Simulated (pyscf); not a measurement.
PySCF, gas phase, ωB97X-D3(BJ)/def2-SVP geometries. MP2 and CC: frozen core, UHF for open shells. ΔMP2 is the change of the MP2 total energy from the triple- to the quadruple-zeta basis.

**Question.** For HO–PH–OH + silylene (SiH₂) [singlet] → HO–P(OH)–SiH₃, an insertion (singlet surface; H–P broken, P–Si, H–Si formed), PBE/def2-TZVP gives ΔE‡ = -16.0 kcal/mol and ΔE = -56.9 kcal/mol (zero: the separated reactants). In which direction and how far do r²SCAN/def2-TZVP, ωB97M-D3(BJ)/def2-TZVP, CCSD(T)/def2-TZVPP + ΔMP2(QZVPP) move these?

**Answer.** r²SCAN: ΔE‡ = -16.5 kcal/mol, ΔE = -60.7 kcal/mol; ωB97M-D3(BJ): ΔE‡ = -5.4 kcal/mol, ΔE = -53.5 kcal/mol; CCSD(T): ΔE‡ = -4.7 kcal/mol, ΔE = -54.3 kcal/mol. PBE's barrier lies among them. Its reaction energy lies among theirs. On the reactant side the descent ends in an adduct with a P–Si, H–Si contact, 10.3 kcal/mol under the separated species and 1.2 kcal/mol under the saddle at ωB97X-D3(BJ)/def2-TZVP. At ωB97M-D3(BJ)/def2-TZVP, CCSD(T) the saddle lies under the separated reactants, which points to a path from their complex (located at ωB97X-D3(BJ) alone). At PBE, r²SCAN this geometry lies under them too. All these values are single points on the ωB97X-D3(BJ)/def2-SVP saddle; the other levels' own saddles, if they have any, were not located. What is counted as formed (P–Si, H–Si) is already present as a longer contact in the reactant adduct; forming that adduct is a step of its own. At ωB97X-D3(BJ)/def2-TZVP the barrier from the zero used here is -9.1 kcal/mol. HO–P(OH)–SiH₃ lies 40.9 kcal/mol over its isomer HO–SiH₂–O–PH₂ (electronic energy, ωB97M-D3(BJ)/def2-TZVP). This is the saddle that the search found; another between the same sides may lie lower. The CCSD(T) − MP2 part came from the unnamed code, without density fitting, on the same reference.
